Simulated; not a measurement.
# cubic cage (HSiO1.5)7(YSiO1.5): computed trends

13 gas-phase species were relaxed and their properties computed with PBE0-D3(BJ)/def2-SVP // PBE-D3(BJ)/def2-SVP. The level after // gave the geometry.

Orbital energies are measured against the vacuum level.

A: cubic cage (HSiO1.5)7(SiO1.5), radical (27 atoms, charge 0, multiplicity 2)
B: cubic cage (HSiO1.5)7(methylSiO1.5) (31 atoms, charge 0, multiplicity 1)
C: cubic cage (HSiO1.5)7(ethylSiO1.5) (34 atoms, charge 0, multiplicity 1)
D: cubic cage (HSiO1.5)7(isopropylSiO1.5) (37 atoms, charge 0, multiplicity 1)
E: cubic cage (HSiO1.5)7(n-butylSiO1.5) (40 atoms, charge 0, multiplicity 1)
F: cubic cage (HSiO1.5)7(tert-butylSiO1.5) (40 atoms, charge 0, multiplicity 1)
G: cubic cage (HSiO1.5)7(vinylSiO1.5) (32 atoms, charge 0, multiplicity 1)
H: cubic cage (HSiO1.5)7(allylSiO1.5) (35 atoms, charge 0, multiplicity 1)
I: cubic cage (HSiO1.5)7(benzylSiO1.5) (41 atoms, charge 0, multiplicity 1)
J: cubic cage (HSiO1.5)7(phenylSiO1.5) (38 atoms, charge 0, multiplicity 1)
K: cubic cage (HSiO1.5)7(trifluoromethylSiO1.5) (31 atoms, charge 0, multiplicity 1)
L: cubic cage (HSiO1.5)7(cyclopentylSiO1.5) (41 atoms, charge 0, multiplicity 1)
M: cubic cage (HSiO1.5)7(but-3-enylSiO1.5) (38 atoms, charge 0, multiplicity 1)

| species | HOMO (eV) | LUMO (eV) | HOMO–LUMO gap (eV) | dipole moment (D) |
|---|---|---|---|---|
| A | – | – | – | 0.02 |
| B | -8.84 | 0.56 | 9.39 | 1.20 |
| C | -8.84 | 0.51 | 9.35 | 1.18 |
| D | -8.46 | 0.54 | 8.99 | 1.12 |
| E | -8.71 | 0.53 | 9.24 | – |
| F | -8.20 | 0.52 | 8.73 | 1.04 |
| G | -8.22 | -0.61 | 7.61 | 1.14 |
| H | -7.25 | 0.21 | 7.46 | – |
| I | -6.89 | -0.25 | 6.65 | – |
| J | -7.47 | -0.82 | 6.65 | 1.38 |
| K | -9.16 | 0.24 | 9.40 | 2.69 |
| L | -8.63 | 0.55 | 9.18 | – |
| M | -7.41 | 0.30 | 7.72 | – |

The HOMO runs from -9.16 eV (K) to -6.89 eV (I), a spread of 2.27 eV. The LUMO runs from -0.82 eV (J) to 0.56 eV (B), a spread of 1.38 eV. The HOMO–LUMO gap runs from 6.65 eV (I) to 9.40 eV (K), a spread of 2.75 eV. The dipole moment runs from 0.02 D (A) to 2.69 D (K), a spread of 2.67 D.

PBE-D3(BJ)/def2-SVP minus the first level at the same geometries, species by species (eV):

| species | HOMO–LUMO gap |
|---|---|
| A | – |
| B | -2.56 |
| C | -2.56 |
| D | -2.18 |
| E | -2.44 |
| F | -2.14 |
| G | -2.22 |
| H | -2.17 |
| I | -1.89 |
| J | -1.88 |
| K | -2.56 |
| L | -2.37 |
| M | -2.19 |

The mean shift of the HOMO–LUMO gap is -2.26 eV.

Derived quantity: electronic energy of homolysis of the Si–C bond between the cage and the group Y (relaxed doublet parts, no counterpoise, zero-point or spin–orbit term), in kcal/mol. Level 1: PBE0-D3(BJ)/def2-SVP // PBE-D3(BJ)/def2-SVP. Level 2: PBE-D3(BJ)/def2-SVP.

| case | level 1 | level 2 |
|---|---|---|
| allyl | 85.0 | 83.1 |
| benzyl | 90.4 | 87.7 |
| tert-butyl | 92.5 | 90.3 |
| trifluoromethyl | 92.8 | 91.5 |
| cyclopentyl | 94.7 | 92.9 |
| isopropyl | 95.5 | 93.7 |
| ethyl | 99.3 | 98.0 |
| n-butyl | 99.8 | 98.5 |
| but-3-enyl | 100.4 | 98.9 |
| methyl | 104.1 | 103.3 |
| vinyl | 110.0 | 108.2 |
| phenyl | 111.6 | 109.3 |

At level 1 the values run from 85.0 to 111.6 kcal/mol. Level 2 differs from level 1 by 1.7 kcal/mol on average, and both put the cases in the same order. In def2-SVP the basis set superposition error makes bonds too strong.

Limits: lone species in the gas phase, one start for each with no search for lower structures at the DFT level, no frequency check at the DFT level, no zero-point, thermal or spin–orbit terms unless named.

Codes: unnamed code.
